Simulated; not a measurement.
# CH2S: ladder of methods at one geometry from a Python script

How do the methods compare on CH2S, in result and in cost? The task is a ladder of methods at one geometry, for CH2S. SMILES: C=S.

Computed with the Python package of the program. The levels of theory stand in the script.

**1. Starting point**

Bond lengths: C1–S2 1.670 Å, C1–H3 1.102 Å, C1–H4 1.102 Å. Angles: S2–C1–H3 122.4°, S2–C1–H4 122.4°, H3–C1–H4 115.1°.

The script holds or builds the structure itself.

**2. The code**

methods_ch2s.py reads:

```python
"""CH2S at several levels of theory."""

import dft as az

geometry_ang = [
    ("C", [-0.1179, 0.0144, 0.0276]),
    ("S", [1.4969, -0.183, -0.3502]),
    ("H", [-0.712, 0.8655, -0.3431]),
    ("H", [-0.6671, -0.6968, 0.6657]),
]
geometry = az.Crystal.molecule()
for symbol, xyz in geometry_ang:
    geometry = geometry.atom(symbol, xyz)

calculation = geometry.calculation().basis(gaussian="cc-pVDZ")

methods = ["mp2", "ccsd", "ccsd_t"]
reports = [calculation.correlation(m).run(threads=1).report for m in methods]
print(f"Hartree-Fock reference {reports[0]['reference_energy_ev'] / 27.211386246:.6f} Ha")
best = reports[-1]["free_energy_ev"] - reports[-1]["reference_energy_ev"]
for method, each in zip(methods, reports):
    gained = each["free_energy_ev"] - each["reference_energy_ev"]
    print(f"{method:8s} total {each['free_energy_ev'] / 27.211386246:.6f} Ha  correlation {gained:9.4f} eV  ({100 * gained / best:.1f} % of the last)")
```

**3. The calls as engine input**

The engine receives this input (first run):

```yaml
crystal:
  periodic: [false, false, false]
  atoms:
    - { symbol: C, position_ang: [-0.1179, 0.0144, 0.0276] }
    - { symbol: S, position_ang: [1.4969, -0.183, -0.3502] }
    - { symbol: H, position_ang: [-0.712, 0.8655, -0.3431] }
    - { symbol: H, position_ang: [-0.6671, -0.6968, 0.6657] }
basis:
  gaussian:
    orbitals: cc-pVDZ
correlation:
  method: mp2
```

**4. The run**

Command:

```
python methods_ch2s.py
```

The program printed:

```text
Hartree-Fock reference -436.524823 Ha
mp2      total -436.794205 Ha  correlation   -7.3302 eV  (87.6 % of the last)
ccsd     total -436.820570 Ha  correlation   -8.0477 eV  (96.1 % of the last)
ccsd_t   total -436.832415 Ha  correlation   -8.3700 eV  (100.0 % of the last)
```

Wall time 1.5 s (1 thread of Arm Neoverse V1, shared host); peak memory 0.15 GiB.

**5. What changed from run to run**

The engine's inputs for the other runs:

Run 2, against run 1:

```diff
@@ -12 +12 @@
-  method: mp2
+  method: ccsd
```

Run 3, against run 1:

```diff
@@ -12 +12 @@
-  method: mp2
+  method: ccsd_t
```

Lines on the test bed's own set-up are left out of the output.

**6. What each run gave**

The 3 runs, in the order started:

| run | method | energy (eV) | iterations in all | CPU time (s) |
| --- | --- | --- | --- | --- |
| 1 | mp2 | -11885.7758 | 16 | 0.21 |
| 2 | ccsd | -11886.4932 | 21 | 0.39 |
| 3 | ccsd_t | -11886.8156 | 21 | 0.44 |

Correlation energies (total less mean field):

| method | correlation (eV) | share of the last | miss against the last (eV) | CPU time (s) |
| --- | --- | --- | --- | --- |
| mp2 | -7.330 | 87.6 % | +1.040 | 0.21 |
| ccsd | -8.048 | 96.1 % | +0.322 | 0.39 |
| ccsd_t | -8.370 | 100.0 % | +0.000 | 0.44 |

**7. Results**

| quantity | value |
| --- | --- |
| runs compared | 3 |
| correlation energy, last run | -8.370 eV |

**Reading.** mp2 catches 88 % of the correlation energy of ccsd_t. The geometry is a force-field or estimated start, not a minimum of this method, and the basis set is short of its limit. A lower total doesn't mark the better method: functionals have no common bound, and MP2 and coupled cluster aren't variational. Inner cores stay frozen, so this is valence correlation. For Al to Cl the sets with a tight d function, cc-pV(X+d)Z, are usual.
